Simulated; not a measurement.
Saddle point of CHCl2F, closed shell (CCl₂ + HF → CHCl₂F ([F][CH]([Cl])[Cl]); bonds formed: C1–H4, C1–F5; bonds broken: H4–F5), PBE0-D4/def2-TZVP structure:

C1  (0.058, -0.345, -0.274)
Cl2  (1.682, -0.108, -0.572)
Cl3  (-0.316, -1.547, 0.821)
H4  (-0.708, 0.565, -0.432)
F5  (-0.716, 1.435, 0.456)
(Å)

Energies are electronic, without zero-point energy. Barriers and step energies count from the start structure reached by relaxing down the imaginary mode; all methods use the PBE0-D4 structures, on which another method's saddle can fall below an end. Basis: def2-TZVPP, with def2-QZVPP for the basis limit; cores frozen in the correlated methods. B3LYP uses VWN-RPA correlation. Extrapolation: Hartree–Fock as exp(−7.88 √X), correlation as X^−2.97.

```json
{"method": "SPW92", "barrier (eV)": "0.177", "step energy (eV)": "-2.563"}
{"method": "PBE-D4", "barrier (eV)": "0.359", "step energy (eV)": "-2.249"}
{"method": "BLYP-D4", "barrier (eV)": "0.427", "step energy (eV)": "-2.084"}
{"method": "r2SCAN-D4", "barrier (eV)": "?", "step energy (eV)": "-2.402"}
{"method": "B97M-V", "barrier (eV)": "0.587", "step energy (eV)": "-2.350"}
{"method": "PBE0-D4", "barrier (eV)": "0.628", "step energy (eV)": "-2.450"}
{"method": "B3LYP-D4", "barrier (eV)": "0.629", "step energy (eV)": "-2.277"}
{"method": "r2SCAN0-D4", "barrier (eV)": "?", "step energy (eV)": "-2.523"}
{"method": "BHLYP-D4", "barrier (eV)": "0.905", "step energy (eV)": "-2.472"}
{"method": "CAM-B3LYP-D4", "barrier (eV)": "0.682", "step energy (eV)": "-2.454"}
{"method": "wB97X-V", "barrier (eV)": "0.730", "step energy (eV)": "-2.519"}
{"method": "wB97M-V", "barrier (eV)": "0.763", "step energy (eV)": "-2.410"}
{"method": "B2PLYP", "barrier (eV)": "0.691", "step energy (eV)": "-2.308"}
{"method": "PBE-QIDH", "barrier (eV)": "0.782", "step energy (eV)": "-2.535"}
{"method": "RPA on PBE", "barrier (eV)": "0.773", "step energy (eV)": "-2.196"}
{"method": "HF", "barrier (eV)": "?", "step energy (eV)": "-2.441"}
{"method": "MP2", "barrier (eV)": "0.789", "step energy (eV)": "-2.450"}
{"method": "CCSD", "barrier (eV)": "0.998", "step energy (eV)": "-2.379"}
{"method": "CCSD(T)", "barrier (eV)": "0.867", "step energy (eV)": "-2.309"}
```

(1) Fill in the withheld barriers. (Judge from chemistry; the value comes from the calculation.)

No T1 diagnostic of these runs exceeds 0.027. The T1 diagnostic is large here, which may signal multireference character or strong orbital relaxation, so CCSD(T) is less sure. The restricted Hartree–Fock reference is unstable towards an unrestricted one at one or more of these structures.

Answers

(1) The calculation gives: r2SCAN-D4 0.425; r2SCAN0-D4 0.668; HF 1.404 eV. Each is the energy of the saddle less that of the start structure, by the same method.

For comparison, the barrier by CCSD(T) at an estimated basis limit (MP2 extrapolated from triple and quadruple zeta, plus CCSD(T) − MP2 in triple zeta) is 0.835 eV.

Labels in which every atom is bracketed show which atoms are joined, not bond orders.

For scale, one of the runs: CCSD(T)/def2-TZVPP, 160 basis functions, launched by `dft run in.yaml --threads 2 --pin off --events-out ev --progress --plain --max-ram 4352MiB`. The run took 35 s on 2 CPU threads of an Arm Neoverse V1 (shared host), with 1.2 GiB of host memory at its peak.
